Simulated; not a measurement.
A set of related cells and their volume per atom.

Cell A: InAg3 (Cu3Au type, Pm-3m), 4 atoms in the cell; this is a cell whose start was taken from, or built on, an entry of a structure database, and that this text hasn't matched to a measured one, k-point mesh 12×12×12 on the run's own vectors.
```yaml
crystal:
  lattice:
    - [4.23594, 0.00000, 0.00000]
    - [0.00000, 4.23594, 0.00000]
    - [0.00000, 0.00000, 4.23594]
  atoms:
    - { symbol: In, position: [0.00000, 0.00000, 0.00000] }
    - { symbol: Ag, position: [0.00000, 0.50000, 0.50000] }
    - { symbol: Ag, position: [0.50000, 0.00000, 0.50000] }
    - { symbol: Ag, position: [0.50000, 0.50000, 0.00000] }
```

Cell B: In2Ag (I4/mcm), 6 atoms in the cell; this is a cell whose start was taken from, or built on, an entry of a structure database, and that this text hasn't matched to a measured one, k-point mesh 12×12×12 on the run's own vectors.
```
AgIn2
1.0
    0.00000     0.00000     5.74129
   -3.49509     3.49509     2.87065
   -3.49509    -3.49509     2.87065
In Ag
4 2
Direct
  0.15500   0.19000   0.50000
  0.84500   0.81000   0.50000
  0.65500   0.50000   0.19000
  0.34500   0.50000   0.81000
  0.75000   0.00000   0.00000
  0.25000   0.00000   0.00000
```

Plane-wave PAW calculations with the program, its PAW set soft_1. Each column's cells are at rest at that level. No structure search was made; lower ones may exist. The meshes named are those of the closing points.

Values (Å³):

```
system    PBE
------  -----
A       19.00
B       23.38
```

With PBE the value of B exceeds that of A by 4.38 Å³.
